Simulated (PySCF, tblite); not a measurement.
# CH₅B: bond homolysis, part 2 of 4

tblite 0.8.0 and PySCF 2.14.0. Atoms count from 0. The steps go on from the part before.

## Step 15: Harmonic vibrations (BH2 radical): PBE0-D3(BJ)/def2-SVP

What the job is given:

```
{"job": {"xc": "PBE0", "basis": "def2-SVP", "d3": "d3bj", "grid": 2, "kind": "hessian"}, "charge": 0, "multiplicity": 2}
B      0.951692     0.110828     0.002074
H      1.578023    -0.887178     0.255093
H      1.349006     1.239377    -0.142272
```

Log:

```text
coarse grid: 2328 points
cycle   1  E = -25.8557377610  dE = -1.686e-01  |g| = 6.312e-02  |ddm| = 1.063e+00
cycle   2  E = -25.8600058490  dE = -4.268e-03  |g| = 1.535e-02  |ddm| = 1.184e-01
cycle   3  E = -25.8602918324  dE = -2.860e-04  |g| = 6.581e-03  |ddm| = 3.340e-02
cycle   4  E = -25.8603391766  dE = -4.734e-05  |g| = 1.281e-03  |ddm| = 1.459e-02
cycle   5  E = -25.8603420834  dE = -2.907e-06  |g| = 2.660e-04  |ddm| = 3.579e-03
final grid: 21952 points
cycle   6  E = -25.8656676839  dE = -5.603e-06  |g| = 8.644e-04  |ddm| = 5.372e-03
cycle   7  E = -25.8656681472  dE = -4.633e-07  |g| = 4.545e-04  |ddm| = 1.947e-03
cycle   8  E = -25.8656683198  dE = -1.726e-07  |g| = 2.008e-05  |ddm| = 7.341e-04
cycle   9  E = -25.8656683208  dE = -1.049e-09  |g| = 6.731e-06  |ddm| = 7.063e-05
cycle  10  E = -25.8656683211  dE = -2.367e-10  |g| = 3.180e-06  |ddm| = 3.404e-05
cycle  11  E = -25.8656683212  dE = -9.521e-11  |g| = 1.677e-06  |ddm| = 2.370e-05
converged SCF energy = -25.8656683212

mode    cm-1
  1     973.0
  2    2578.7
  3    2755.8
ZPE 37.727  H(298)-E 47.750  G(298)-E -10.253 kJ/mol  S 194.54 J/(mol K)
```

Run time: 2.1 s. Hardware: 1 thread of Intel Xeon 6975P-C, shared host.

Zero-point energy 37.73 kJ/mol (xTB gave 37.87).

## Step 16: Relaxing the molecule with GFN2-xTB

This step treats CH₃ radical, labelled `[CH3]` (the label fixes atoms and charge, not where charge and spin sit).

What the job is given:

```
{"job": {"kind": "relax", "xc": "GFN2-xTB", "basis": "xTB"}, "charge": 0, "multiplicity": 2}
C     -0.647700    -0.104300    -0.076600
H     -0.989900     0.070800     0.960300
H     -0.976800    -1.121800    -0.328300
H     -1.208800     0.665800    -0.686200
```

Log:

```text
step      E/eV     max force
  0     -96.51857    3.249
  1     -96.68972    1.965
  2     -96.81987    0.972
  3     -96.89152    0.699
  4     -96.94828    0.218
  5     -96.94983    0.172
  6     -96.95238    0.138
  7     -96.95307    0.062
  8     -96.95321    0.042
  9     -96.95329    0.039
 10     -96.95335    0.023
 11     -96.95336    0.008
```

The steps of the relaxation:

```
step  energy from step 0 (eV)  largest force (eV/Å)
   0                   0.0000                3.2491
   1                  -0.1711                1.9654
   2                  -0.3013                0.9719
   3                  -0.3730                0.6994
   4                  -0.4297                0.2180
   5                  -0.4313                0.1717
   6                  -0.4338                0.1377
   7                  -0.4345                0.0625
   8                  -0.4346                0.0418
   9                  -0.4347                0.0387
  10                  -0.4348                0.0230
  11                  -0.4348                0.0079
```

Close pairs (by a distance rule), those that changed most:

```csv
bond,before (Å),after (Å),change (Å)
C0–H3,1.131,1.067,-0.064
C0–H1,1.106,1.067,-0.038
C0–H2,1.099,1.068,-0.031
```

The next job starts from the end point, and lists it.

## Step 17: Harmonic vibrations with GFN2-xTB

What the job is given:

```
{"job": {"kind": "ir", "xc": "GFN2-xTB", "basis": "xTB"}, "charge": 0, "multiplicity": 2}
C     -0.956285    -0.122362    -0.032696
H     -0.881913     0.093413     1.010057
H     -0.879310    -1.130288    -0.375878
H     -1.105738     0.669750    -0.732212
```

Log:

```text
mode    cm-1     km/mol
  1     492.0     77.10
  2    1351.6      2.57
  3    1352.2      2.58
  4    3152.3      0.00
  5    3245.0     19.16
  6    3246.4     19.13
ZPE 76.798  H(298)-E 87.365  G(298)-E 29.307 kJ/mol  S 194.73 J/(mol K)
```

The strongest bands and the atoms that carry them (share of the mass-weighted mode):

```
cm⁻¹  km/mol                               atoms
 492    77.1  H3 27 %, H2 27 %, H1 27 %, C0 20 %
1352     2.6           H3 60 %, H1 16 %, H2 14 %
1352     2.6                    H2 46 %, H1 44 %
3245    19.2           H2 53 %, H1 35 %, C0 10 %
3246    19.1           H3 58 %, H1 25 %, C0 10 %
```

## Step 18: Optimising the geometry at PBE0-D3(BJ)/def2-SVP

This step treats CH₃ radical, labelled `[CH3]` (the label fixes atoms and charge, not where charge and spin sit).

What the job is given:

```
{"job": {"xc": "PBE0", "basis": "def2-SVP", "d3": "d3bj", "grid": 1, "kind": "geom"}, "charge": 0, "multiplicity": 2}
C     -0.956285    -0.122362    -0.032696
H     -0.881913     0.093413     1.010057
H     -0.879310    -1.130288    -0.375878
H     -1.105738     0.669750    -0.732212
```

Log:

```text
step   0  E = -39.75283444  max force = 0.016762
step   1  E = -39.75392324  max force = 0.000717
step   2  E = -39.75392549  max force = 0.000045
optimisation converged
```

It took 0.55 s on 1 thread of Intel Xeon 6975P-C, shared host.

The steps of the relaxation:

```
step  energy from step 0 (eV)  largest force component (eV/Å)
   0                   0.0000                          0.8619
   1                  -0.0296                          0.0369
   2                  -0.0297                          0.0023
```

Distances of close pairs at the start and the end, largest changes first:

| bond | before (Å) | after (Å) | change (Å) |
| --- | --- | --- | --- |
| C0–H3 | 1.067 | 1.090 | +0.023 |
| C0–H1 | 1.067 | 1.090 | +0.023 |
| C0–H2 | 1.068 | 1.090 | +0.023 |

The end geometry stands in the next job.

```csv
at the end point,value
point group (found at 0.08 Å tolerance),D3h
"rotational constants (GHz, main isotopes)","281.2, 281.1, 140.6"
dipole moment (D),0.00
⟨S²⟩,0.754
```

## Step 19: Harmonic vibrations (CH₃ radical): PBE0-D3(BJ)/def2-SVP

What the job is given:

```
{"job": {"xc": "PBE0", "basis": "def2-SVP", "d3": "d3bj", "grid": 2, "kind": "hessian"}, "charge": 0, "multiplicity": 2}
C     -0.955979    -0.122527    -0.032583
H     -0.880396     0.097932     1.032624
H     -0.877191    -1.152066    -0.383100
H     -1.109473     0.686498    -0.747340
```

Log:

```text
coarse grid: 2952 points
cycle   1  E = -39.7410556074  dE = -1.972e-01  |g| = 9.852e-02  |ddm| = 1.180e+00
cycle   2  E = -39.7441337766  dE = -3.078e-03  |g| = 7.624e-02  |ddm| = 1.638e-01
cycle   3  E = -39.7474175604  dE = -3.284e-03  |g| = 1.060e-02  |ddm| = 7.500e-02
cycle   4  E = -39.7475187777  dE = -1.012e-04  |g| = 1.924e-03  |ddm| = 1.486e-02
cycle   5  E = -39.7475253287  dE = -6.551e-06  |g| = 2.661e-04  |ddm| = 4.976e-03
final grid: 27328 points
cycle   6  E = -39.7539283587  dE = -5.163e-06  |g| = 2.000e-03  |ddm| = 5.178e-03
cycle   7  E = -39.7539287485  dE = -3.897e-07  |g| = 1.848e-03  |ddm| = 3.395e-03
cycle   8  E = -39.7539306483  dE = -1.900e-06  |g| = 4.027e-05  |ddm| = 1.626e-03
cycle   9  E = -39.7539306511  dE = -2.772e-09  |g| = 1.092e-05  |ddm| = 8.935e-05
cycle  10  E = -39.7539306513  dE = -2.153e-10  |g| = 2.189e-06  |ddm| = 2.920e-05
cycle  11  E = -39.7539306513  dE = -4.704e-12  |g| = 3.799e-07  |ddm| = 3.946e-06
converged SCF energy = -39.7539306513

mode    cm-1
  1     471.3
  2    1373.1
  3    1373.2
  4    3121.6
  5    3329.5
  6    3329.7
ZPE 77.747  H(298)-E 88.353  G(298)-E 30.072 kJ/mol  S 195.48 J/(mol K)
```

Wall time 4.3 s (1 thread of Intel Xeon 6975P-C, shared host).

Zero-point energy 77.75 kJ/mol (xTB gave 76.80).

## Step 20: Single point (BH₂ radical): M06-2X/def2-TZVP

Geometry: PBE0-D3(BJ)/def2-SVP.

What the job is given:

```
{"job": {"kind": "sp", "xc": "M06-2X", "basis": "def2-TZVP", "grid": 3}, "charge": 0, "multiplicity": 2}
B      0.951692     0.110828     0.002074
H      1.578023    -0.887178     0.255093
H      1.349006     1.239377    -0.142272
```

Log:

```text
coarse grid: 10128 points
cycle   1  E = -25.9112909462  dE = -1.627e-01  |g| = 8.646e-02  |ddm| = 7.574e-01
cycle   2  E = -25.9206358803  dE = -9.345e-03  |g| = 2.970e-02  |ddm| = 1.523e-01
cycle   3  E = -25.9216257988  dE = -9.899e-04  |g| = 9.612e-03  |ddm| = 4.380e-02
cycle   4  E = -25.9217469273  dE = -1.211e-04  |g| = 2.651e-03  |ddm| = 1.894e-02
cycle   5  E = -25.9217534327  dE = -6.505e-06  |g| = 1.154e-03  |ddm| = 4.840e-03
final grid: 33664 points
cycle   6  E = -25.9217362910  dE = -5.945e-06  |g| = 7.722e-04  |ddm| = 2.449e-03
cycle   7  E = -25.9217369048  dE = -6.138e-07  |g| = 3.163e-04  |ddm| = 9.551e-04
cycle   8  E = -25.9217370239  dE = -1.192e-07  |g| = 1.416e-04  |ddm| = 3.679e-04
cycle   9  E = -25.9217370604  dE = -3.643e-08  |g| = 2.340e-05  |ddm| = 2.914e-04
cycle  10  E = -25.9217370623  dE = -1.937e-09  |g| = 9.249e-06  |ddm| = 5.933e-05
converged SCF energy = -25.9217370623
```

It took 0.84 s on 1 thread of Intel Xeon 6975P-C, shared host.

## Step 21: Single point (CH₃ radical): M06-2X/def2-TZVP

Geometry: PBE0-D3(BJ)/def2-SVP.

What the job is given:

```
{"job": {"kind": "sp", "xc": "M06-2X", "basis": "def2-TZVP", "grid": 3}, "charge": 0, "multiplicity": 2}
C     -0.955979    -0.122527    -0.032583
H     -0.880396     0.097932     1.032624
H     -0.877191    -1.152066    -0.383100
H     -1.109473     0.686498    -0.747340
```

Log:

```text
coarse grid: 12600 points
cycle   1  E = -39.8187449093  dE = -1.899e-01  |g| = 8.025e-02  |ddm| = 8.033e-01
cycle   2  E = -39.8227500167  dE = -4.005e-03  |g| = 3.322e-02  |ddm| = 9.911e-02
cycle   3  E = -39.8233594067  dE = -6.094e-04  |g| = 1.690e-02  |ddm| = 3.079e-02
cycle   4  E = -39.8235430917  dE = -1.837e-04  |g| = 2.907e-03  |ddm| = 1.268e-02
cycle   5  E = -39.8235566071  dE = -1.352e-05  |g| = 5.943e-04  |ddm| = 5.623e-03
cycle   6  E = -39.8235571496  dE = -5.425e-07  |g| = 4.859e-05  |ddm| = 1.307e-03
final grid: 43544 points
cycle   7  E = -39.8237121830  dE = -2.445e-06  |g| = 5.271e-04  |ddm| = 2.065e-03
cycle   8  E = -39.8237123338  dE = -1.508e-07  |g| = 3.199e-04  |ddm| = 5.452e-04
cycle   9  E = -39.8237123914  dE = -5.761e-08  |g| = 8.604e-05  |ddm| = 2.187e-04
cycle  10  E = -39.8237124019  dE = -1.050e-08  |g| = 1.664e-05  |ddm| = 1.161e-04
cycle  11  E = -39.8237124025  dE = -6.264e-10  |g| = 3.656e-06  |ddm| = 3.059e-05
converged SCF energy = -39.8237124025
```

It took 1.1 s on 1 thread of Intel Xeon 6975P-C, shared host.

## Step 22: Geometry optimisation with GFN2-xTB

This step treats CH₄B radical, labelled `[BH]C` (the label fixes atoms and charge, not where charge and spin sit).

What the job is given:

```
{"job": {"kind": "relax", "xc": "GFN2-xTB", "basis": "xTB"}, "charge": 0, "multiplicity": 2}
B      0.891300     0.092800    -0.002700
C     -0.674700    -0.089500    -0.094300
H      1.388400     1.188800    -0.128200
H     -0.981700     0.076800     0.962700
H     -0.997500    -1.118100    -0.320100
H     -1.217400     0.649500    -0.674300
```

Log:

```text
step      E/eV     max force
  0    -143.98567    1.355
  1    -144.03117    0.667
  2    -144.04944    0.365
  3    -144.05347    0.196
  4    -144.05705    0.152
  5    -144.05874    0.139
  6    -144.06040    0.095
  7    -144.06092    0.068
  8    -144.06132    0.060
  9    -144.06173    0.073
 10    -144.06212    0.060
 11    -144.06230    0.032
 12    -144.06235    0.025
 13    -144.06238    0.022
 14    -144.06244    0.033
 15    -144.06252    0.034
 16    -144.06261    0.033
 17    -144.06268    0.039
 18    -144.06277    0.044
 19    -144.06292    0.050
 20    -144.06314    0.065
 21    -144.06336    0.062
 22    -144.06351    0.048
 23    -144.06362    0.044
 24    -144.06372    0.042
 25    -144.06383    0.034
 26    -144.06391    0.038
 27    -144.06398    0.032
 28    -144.06406    0.034
 29    -144.06417    0.042
 30    -144.06419    0.041
 31    -144.06428    0.014
 32    -144.06429    0.005
```

Along the way:

```csv
step,energy from step 0 (eV),largest force (eV/Å)
0,0.0000,1.3550
1,-0.0455,0.6668
2,-0.0638,0.3652
3,-0.0678,0.1958
4,-0.0714,0.1525
5,-0.0731,0.1388
6,-0.0747,0.0951
7,-0.0753,0.0676
8,-0.0756,0.0605
9,-0.0761,0.0731
10,-0.0764,0.0599
11,-0.0766,0.0323
12,-0.0767,0.0246
13,-0.0767,0.0225
14,-0.0768,0.0325
15,-0.0769,0.0337
16,-0.0769,0.0330
17,-0.0770,0.0389
18,-0.0771,0.0436
19,-0.0772,0.0497
20,-0.0775,0.0646
21,-0.0777,0.0619
22,-0.0778,0.0484
23,-0.0779,0.0437
24,-0.0780,0.0423
25,-0.0782,0.0340
26,-0.0782,0.0380
27,-0.0783,0.0316
28,-0.0784,0.0335
29,-0.0785,0.0418
30,-0.0785,0.0407
31,-0.0786,0.0144
32,-0.0786,0.0055
```

Distances of close pairs at the start and the end, largest changes first:

```
 bond  before (Å)  after (Å)  change (Å)
B0–H2       1.210      1.166      -0.044
B0–C1       1.579      1.553      -0.026
C1–H3       1.113      1.093      -0.020
C1–H4       1.101      1.090      -0.011
C1–H5       1.085      1.093      +0.008
```

The next job starts from the end point, and lists it.

## Step 23: Vibrational analysis with GFN2-xTB

What the job is given:

```
{"job": {"kind": "ir", "xc": "GFN2-xTB", "basis": "xTB"}, "charge": 0, "multiplicity": 2}
B      0.868984     0.140657    -0.179418
C     -0.659756    -0.103349    -0.055155
H      1.400605     1.163090     0.000375
H     -0.979597     0.116124     0.966780
H     -1.014462    -1.106961    -0.291578
H     -1.207226     0.590742    -0.698032
```

Log:

```text
mode    cm-1     km/mol
  1      63.7      7.59
  2     643.1      6.03
  3     669.8      0.71
  4     951.9     53.54
  5    1037.7     40.67
  6    1362.5     19.05
  7    1463.1      1.73
  8    1480.3      2.62
  9    2655.4    150.63
 10    2950.6     11.60
 11    2956.8     26.77
 12    2991.4     33.77
ZPE 114.999  H(298)-E 127.975  G(298)-E 52.236 kJ/mol  S 254.03 J/(mol K)
```

Which atoms move in the most intense modes:

```
cm⁻¹  km/mol                               atoms
  64     7.6                    H2 60 %, B0 15 %
 952    53.5  H4 28 %, H2 19 %, C1 17 %, B0 14 %
1038    40.7                    B0 55 %, C1 33 %
1362    19.1  H3 33 %, H5 33 %, C1 17 %, H4 17 %
2655   150.6                             H2 92 %
2951    11.6                    H5 71 %, H3 20 %
2957    26.8                    H3 68 %, H5 18 %
2991    33.8                             H4 85 %
```

## Step 24: Relaxing the molecule at PBE0-D3(BJ)/def2-SVP

This step treats CH4B radical, labelled `[BH]C` (the label fixes atoms and charge, not where charge and spin sit).

Settings changed since step 23:

```diff
@@ -1,2 +1,2 @@
-{"job": {"kind": "ir", "xc": "GFN2-xTB", "basis": "xTB"}, "charge": 0, "multiplicity": 2}
+{"job": {"xc": "PBE0", "basis": "def2-SVP", "d3": "d3bj", "grid": 1, "kind": "geom"}, "charge": 0, "multiplicity": 2}
 B      0.868984     0.140657    -0.179418
```

Log:

```text
step   0  E = -65.12797830  max force = 0.018912
step   1  E = -65.12909729  max force = 0.004472
step   2  E = -65.12942497  max force = 0.001852
step   3  E = -65.12951312  max force = 0.001988
step   4  E = -65.12954261  max force = 0.001225
step   5  E = -65.12956307  max force = 0.000426
step   6  E = -65.12957313  max force = 0.000536
step   7  E = -65.12958388  max force = 0.000797
step   8  E = -65.12958875  max force = 0.000486
step   9  E = -65.12958959  max force = 0.000161
optimisation converged
```

Wall time 5.2 s (1 thread of Intel Xeon 6975P-C, shared host).

Along the way:

```csv
step,energy from step 0 (eV),largest force component (eV/Å)
0,0.0000,0.9725
1,-0.0304,0.2300
2,-0.0394,0.0952
3,-0.0418,0.1022
4,-0.0426,0.0630
5,-0.0431,0.0219
6,-0.0434,0.0276
7,-0.0437,0.0410
8,-0.0438,0.0250
9,-0.0438,0.0083
```

Close pairs (by a distance rule), those that changed most:

```csv
bond,before (Å),after (Å),change (Å)
B0–H2,1.166,1.210,+0.044
C1–H3,1.093,1.111,+0.018
B0–C1,1.553,1.541,-0.012
C1–H5,1.093,1.104,+0.011
C1–H4,1.090,1.100,+0.009
```

The final coordinates are the input of the step that follows.

```
                         at the end point                  value
  point group (found at 0.08 Å tolerance)                     C1
rotational constants (GHz, main isotopes)  128.6, 23.483, 22.610
                        dipole moment (D)                   1.25
                                     ⟨S²⟩                  0.752
```

## Step 25: Harmonic vibrations (CH4B radical, [BH]C): PBE0-D3(BJ)/def2-SVP

What the job is given:

```
{"job": {"xc": "PBE0", "basis": "def2-SVP", "d3": "d3bj", "grid": 2, "kind": "hessian"}, "charge": 0, "multiplicity": 2}
B      0.805047     0.065923     0.265993
C     -0.654221    -0.081186    -0.207563
H      1.419252     1.085129     0.485583
H     -1.249749     0.122355     0.707728
H     -0.946385    -1.078521    -0.567584
H     -0.958284     0.687745    -0.939695
```

Log:

```text
coarse grid: 4656 points
cycle   1  E = -65.0986468690  dE = -7.772e-02  |g| = 1.855e-01  |ddm| = 1.611e+00
cycle   2  E = -65.1004962956  dE = -1.849e-03  |g| = 1.867e-01  |ddm| = 3.425e-01
cycle   3  E = -65.1192478068  dE = -1.875e-02  |g| = 1.267e-02  |ddm| = 1.733e-01
cycle   4  E = -65.1194059295  dE = -1.581e-04  |g| = 3.813e-03  |ddm| = 2.792e-02
cycle   5  E = -65.1194198217  dE = -1.389e-05  |g| = 1.265e-03  |ddm| = 6.787e-03
cycle   6  E = -65.1194218173  dE = -1.996e-06  |g| = 3.400e-04  |ddm| = 3.481e-03
final grid: 43904 points
cycle   7  E = -65.1295922985  dE = -8.214e-06  |g| = 3.269e-03  |ddm| = 8.693e-03
cycle   8  E = -65.1295914826  dE =  8.159e-07  |g| = 3.577e-03  |ddm| = 6.303e-03
cycle   9  E = -65.1295983019  dE = -6.819e-06  |g| = 1.386e-04  |ddm| = 3.185e-03
cycle  10  E = -65.1295983281  dE = -2.622e-08  |g| = 5.127e-05  |ddm| = 3.157e-04
cycle  11  E = -65.1295983416  dE = -1.345e-08  |g| = 2.651e-05  |ddm| = 2.673e-04
cycle  12  E = -65.1295983487  dE = -7.133e-09  |g| = 1.042e-05  |ddm| = 2.814e-04
cycle  13  E = -65.1295983498  dE = -1.082e-09  |g| = 1.999e-06  |ddm| = 1.428e-04
cycle  14  E = -65.1295983498  dE = -1.540e-11  |g| = 8.206e-07  |ddm| = 1.409e-05
converged SCF energy = -65.1295983498

mode    cm-1
  1     235.9
  2     561.8
  3     667.4
  4     979.7
  5    1034.5
  6    1286.2
  7    1383.9
  8    1424.6
  9    2624.1
 10    3008.1
 11    3094.1
 12    3152.0
ZPE 116.351  H(298)-E 128.666  G(298)-E 54.728 kJ/mol  S 247.99 J/(mol K)
```

Wall time 18 s (1 thread of Intel Xeon 6975P-C, shared host); peak memory 0.74 GiB.

Zero-point energy 116.35 kJ/mol (xTB gave 115.00).

## Step 26: Single point (CH4B radical, [BH]C): M06-2X/def2-TZVP

Geometry: PBE0-D3(BJ)/def2-SVP.

What the job is given:

```
{"job": {"kind": "sp", "xc": "M06-2X", "basis": "def2-TZVP", "grid": 3}, "charge": 0, "multiplicity": 2}
B      0.805047     0.065923     0.265993
C     -0.654221    -0.081186    -0.207563
H      1.419252     1.085129     0.485583
H     -1.249749     0.122355     0.707728
H     -0.946385    -1.078521    -0.567584
H     -0.958284     0.687745    -0.939695
```

Log:

```text
coarse grid: 20248 points
cycle   1  E = -65.2304478161  dE = -6.058e-03  |g| = 1.650e-01  |ddm| = 1.180e+00
cycle   2  E = -65.2432059306  dE = -1.276e-02  |g| = 1.142e-01  |ddm| = 2.431e-01
cycle   3  E = -65.2500864186  dE = -6.880e-03  |g| = 2.462e-02  |ddm| = 8.754e-02
cycle   4  E = -65.2506851647  dE = -5.987e-04  |g| = 4.363e-03  |ddm| = 5.034e-02
cycle   5  E = -65.2507093206  dE = -2.416e-05  |g| = 1.488e-03  |ddm| = 1.078e-02
cycle   6  E = -65.2507128090  dE = -3.488e-06  |g| = 5.351e-04  |ddm| = 5.151e-03
final grid: 67400 points
cycle   7  E = -65.2511505909  dE = -5.889e-06  |g| = 8.684e-04  |ddm| = 5.431e-03
cycle   8  E = -65.2511509993  dE = -4.084e-07  |g| = 6.214e-04  |ddm| = 1.110e-03
cycle   9  E = -65.2511512182  dE = -2.189e-07  |g| = 1.514e-04  |ddm| = 4.300e-04
cycle  10  E = -65.2511512762  dE = -5.795e-08  |g| = 6.855e-05  |ddm| = 4.025e-04
cycle  11  E = -65.2511512944  dE = -1.822e-08  |g| = 3.696e-05  |ddm| = 2.069e-04
cycle  12  E = -65.2511513075  dE = -1.315e-08  |g| = 2.008e-05  |ddm| = 2.350e-04
cycle  13  E = -65.2511513127  dE = -5.141e-09  |g| = 7.138e-06  |ddm| = 2.012e-04
converged SCF energy = -65.2511513127
```

Wall time 4.1 s (1 thread of Intel Xeon 6975P-C, shared host).

## Step 27: Bond homolysis: M06-2X/def2-TZVP

This step combines the energies above: geometries from PBE0-D3(BJ)/def2-SVP, zero-point and thermal terms from PBE0-D3(BJ)/def2-SVP.

What the job is given:

```
{"job": {"kind": "bd", "cap": 8, "geom": {"xc": "PBE0", "basis": "def2-SVP", "d3": "d3bj", "grid": 1}, "hess": 1, "level": {"xc": "M06-2X", "basis": "def2-TZVP", "grid": 3}}, "charge": 0, "multiplicity": 1}
B      0.875043     0.098955     0.002563
C     -0.663932    -0.098172    -0.071332
H      1.609360    -0.827560     0.268374
H      1.370975     1.196400    -0.131421
H     -0.979189     0.062177     0.983307
H     -0.994239    -1.114235    -0.331443
H     -1.206354     0.651198    -0.665553
```

Output (the driver's rows laid out field by field):

```text
homolysis bond by bond, M06-2X/def2-TZVP // PBE0-D3(BJ)/def2-SVP

row 1
  atoms                   1 4
  elements                C H
  length                  1.1124
  fragments               formula CH4B, charge 0, multiplicity 2, smiles B[CH2], kept yes, pieces 1, point_group C2, largest_spin C 0.845; formula H, charge 0, multiplicity 2, smiles [H], kept yes, pieces 1
  electronic              413.28
  zero_kelvin             380.6
  enthalpy                386.65
  free_energy             353.15

row 2
  atoms                   0 1
  elements                B C
  length                  1.5533
  fragments               formula BH2, charge 0, multiplicity 2, smiles [BH2], kept yes, pieces 1, point_group C2v, largest_spin B 0.999; formula CH3, charge 0, multiplicity 2, smiles [CH3], kept yes, pieces 1, point_group D3h, largest_spin C 1.111
  electronic              462.29
  zero_kelvin             432.06
  enthalpy                440.02
  free_energy             397.5

row 3
  atoms                   0 2
  elements                B H
  length                  1.2117
  fragments               formula CH4B, charge 0, multiplicity 2, smiles [BH]C, kept yes, pieces 1, point_group C1, largest_spin B 0.961; formula H, charge 0, multiplicity 2, smiles [H], kept yes, pieces 1
  electronic              452.18
  zero_kelvin             422.83
  enthalpy                428.67
  free_energy             394.3
```

It took 80 s on 1 thread of Intel Xeon 6975P-C, shared host.

Some single points behind these values are not shown above.

Dissociation energies (kJ/mol, gas phase, 298 K for the thermal columns):

| bond | fragments | electronic | enthalpy | free energy |
| --- | --- | --- | --- | --- |
| C1–H4 | B[CH2] + [H] | 413.3 | 386.6 | 353.1 |
| B0–C1 | [BH2] + [CH3] | 462.3 | 440.0 | 397.5 |
| B0–H2 | [BH]C + [H] | 452.2 | 428.7 | 394.3 |

(Part 2 of 4 ends here.)
